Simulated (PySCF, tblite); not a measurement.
Isomers of C5H9P, one GFN2-xTB conformer each. Single-point energies are computed at PBE0/pcSseg-1 (PySCF, gas phase, no added dispersion term), electronic only.

Question: Rank them by PBE0/pcSseg-1 energy, lowest first (kJ/mol).
A. `[CH3:1][CH:2]([CH3:3])[CH2:4][C:5]#[P:6]` with C1–C2–C4–C5 65°
B. `[CH3:1][P:2]1[CH:3]=[CH:4][CH2:5][CH2:6]1` with C1–P2–C3–C4 90°, C3–C4–C5–C6 13°, C4–C5–C6–P2 -19°, C1–P2–C6–C5 -81°
C. `[CH3:1][C:2]1=[CH:3][PH:4][CH2:5][CH2:6]1` with C2–C3–P4–C5 12°, C3–P4–C5–C6 -21°, P4–C5–C6–C2 26°, C1–C2–C6–C5 162°
D. `[CH:1]#[C:2][P:3]([CH3:4])[CH2:5][CH3:6]` with C2–P3–C5–C6 75°
E. `[CH3:1][CH2:2][C:3]1=[CH:4][P:5]1[CH3:6]` with C1–C2–C3–C4 -2°
F. `CC(C)(C)C#P`

Answer: C (0.0), B (1.7), F (71.2), A (73.8), E (129.0), D (141.7).

As drawn, the lowest has a C=C bond outside aromatic rings, which the highest lacks; the highest has a C≡C bond, which the lowest lacks. Neighbours about 10 kJ/mol apart or less (CC1=CPCC1 and CP1C=CCC1; CC(C)(C)C#P and CC(C)CC#P) can change places with a better method, another conformer or zero-point energy. GFN2-xTB itself gives, in the same order: 0.0, 19.0, 81.9, 88.5, 163.7, 163.1. Both levels put the same isomer lowest; measured from each level's own lowest isomer, the values differ by up to 34.7 kJ/mol (CCC1=CP1C: 163.7 against 129.0).

Q: Which frontier levels, dipoles and rotational constants go with these structures?

A: 
```csv
SMILES,"HOMO (eV, PBE0/pcSseg-1)",LUMO (eV),dipole (D),"A, B, C (MHz)"
CC1=CPCC1,-6.51,0.10,2.01,"5704, 2253, 1706"
CP1C=CCC1,-6.40,-0.01,1.64,"4487, 2691, 2305"
CC(C)(C)C#P,-7.40,-0.86,1.74,"4559, 1679, 1679"
CC(C)CC#P,-7.41,-0.94,1.78,"7189, 1310, 1174"
CCC1=CP1C,-6.38,0.11,1.87,"6563, 1545, 1468"
C#CP(C)CC,-6.76,0.14,1.34,"3173, 2534, 1624"
```

Q: What happens when harmonic zero-point energies from GFN2-xTB frequencies are added?

A: 
```json
{"SMILES": "CC1=CPCC1", "ZPE (kJ/mol)": "323.6", "electronic (kJ/mol)": "0.0", "with ZPE (kJ/mol)": "0.0"}
{"SMILES": "CP1C=CCC1", "ZPE (kJ/mol)": "326.0", "electronic (kJ/mol)": "1.7", "with ZPE (kJ/mol)": "4.0"}
{"SMILES": "CC(C)(C)C#P", "ZPE (kJ/mol)": "330.3", "electronic (kJ/mol)": "71.2", "with ZPE (kJ/mol)": "77.8"}
{"SMILES": "CC(C)CC#P", "ZPE (kJ/mol)": "331.6", "electronic (kJ/mol)": "73.8", "with ZPE (kJ/mol)": "81.8"}
{"SMILES": "CCC1=CP1C", "ZPE (kJ/mol)": "320.4", "electronic (kJ/mol)": "129.0", "with ZPE (kJ/mol)": "125.8"}
{"SMILES": "C#CP(C)CC", "ZPE (kJ/mol)": "317.0", "electronic (kJ/mol)": "141.7", "with ZPE (kJ/mol)": "135.1"}
```

The zero-point energies span 14.6 kJ/mol. The order is unchanged.

Q: As an exercise, what shares would exp(−E/RT) give at 2000 K from these electronic energies alone (no entropy, no degeneracies)?

A: RT = 16.629 kJ/mol: CC1=CPCC1 51.8 %, CP1C=CCC1 46.9 %, CC(C)(C)C#P 0.7 %, CC(C)CC#P 0.6 %, CCC1=CP1C under 0.1 %, C#CP(C)CC under 0.1 %.

Wall times with 15 atoms in the input, where recorded: PBE0/pcSseg-1 NMR shielding in PySCF (6 runs), 14 to 48 s each. They ran on one thread of various Arm Neoverse processors (where recorded). The times give a sense of scale. Some hosts were shared with other jobs.
